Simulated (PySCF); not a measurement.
Isomers of C4H5FO and their computed core-level spectra.

Level of theory: PySCF 2.14.0, delta-SCF UKS SCAN, pcX-2 on the ionised atom, pcseg-1 elsewhere, spin-free X2C. Geometries: GFN2-xTB; isolated species, one conformer each.

Line lists (1s up to Mg, 2p3/2 beyond; areas count atoms within a level, one atom standing for each set equivalent by bonding):
1. C 1s: 291.02 (area 1), 292.22 (area 1), 292.87 (area 1), 293.41 (area 1) eV; O 1s: 538.36 eV; F 1s: 693.72 eV
2. C 1s: 290.87 (area 1), 291.65 (area 1), 293.19 (area 1), 294.00 (area 1) eV; O 1s: 539.63 eV; F 1s: 692.55 eV
3. C 1s: 291.46 (area 1), 291.87 (area 1), 292.37 (area 1), 292.63 (area 1) eV; O 1s: 538.94 eV; F 1s: 693.07 eV
4. C 1s: 291.54 (area 2), 291.87 (area 1), 295.68 (area 1) eV; O 1s: 538.54 eV; F 1s: 692.87 eV
5. C 1s: 291.05 (area 1), 291.33 (area 1), 291.80 (area 1), 295.57 (area 1) eV; O 1s: 538.53 eV; F 1s: 692.95 eV
6. C 1s: 290.73 (area 1), 291.17 (area 1), 292.09 (area 1), 295.93 (area 1) eV; O 1s: 539.02 eV; F 1s: 693.10 eV

Structures:
A. `O=C=CCCF`
B. `CO[C@@H]1C=C1F`
C. `C=CCC(=O)F`
D. `O=C(F)C1CC1`
E. `FC1=COCC1`
F. `C=C(C)C(=O)F`

Q: Which list belongs to which compound?

A: 
- 1 = B: another candidate has the same counts of sites, so positions decide. C 1s: 291.02 alkene CH carbon, 292.22 methoxy carbon, 292.87 sp3 carbon bound to oxygen, 293.41 vinylic C–F carbon; O 1s: 538.36 ether oxygen; F 1s: 693.72 vinyl fluorine.
- 2 = A: another candidate has the same counts of sites, so positions decide. C 1s: 290.87 outer carbon of cumulated double bonds, 291.65 chain CH2 carbon, 293.19 sp3 C–F carbon, 294.00 central carbon of a ketene; O 1s: 539.63 oxygen bonded to C; F 1s: 692.55 alkyl fluorine.
- 3 = E: another candidate has the same counts of sites, so positions decide. C 1s: 291.46 allylic carbon, 291.87 vinylic carbon bearing oxygen, 292.37 vinylic C–F carbon, 292.63 sp3 carbon bound to oxygen; O 1s: 538.94 cyclic ether oxygen; F 1s: 693.07 vinyl fluorine.
- 4 = D: no other candidate has these counts of sites. C 1s: 291.54 three-membered-ring carbon (×2), 291.87 sp3 carbon next to a carbonyl, 295.68 acyl halide carbon; O 1s: 538.54 carbonyl oxygen; F 1s: 692.87 acyl fluorine.
- 5 = F: another candidate has the same counts of sites, so positions decide. C 1s: 291.05 terminal =CH2 carbon, 291.33 allylic carbon, 291.80 fully substituted alkene carbon, 295.57 acyl halide carbon; O 1s: 538.53 carbonyl oxygen; F 1s: 692.95 acyl fluorine.
- 6 = C: another candidate has the same counts of sites, so positions decide. C 1s: 290.73 terminal =CH2 carbon, 291.17 alkene CH carbon, 292.09 sp3 carbon next to a carbonyl, 295.93 acyl halide carbon; O 1s: 539.02 carbonyl oxygen; F 1s: 693.10 acyl fluorine.

1 of these hole states is spin-contaminated (⟨S²⟩ 0.89, against 0.75; counted from 0.85) and less certain.

Time and hardware: 6 timed runs behind this (inputs of 11 atoms) needed 29 to 81 s of wall time each (median 43 s), on one thread of Arm Neoverse V1 (where recorded). Some hosts were shared, so the times are rough.
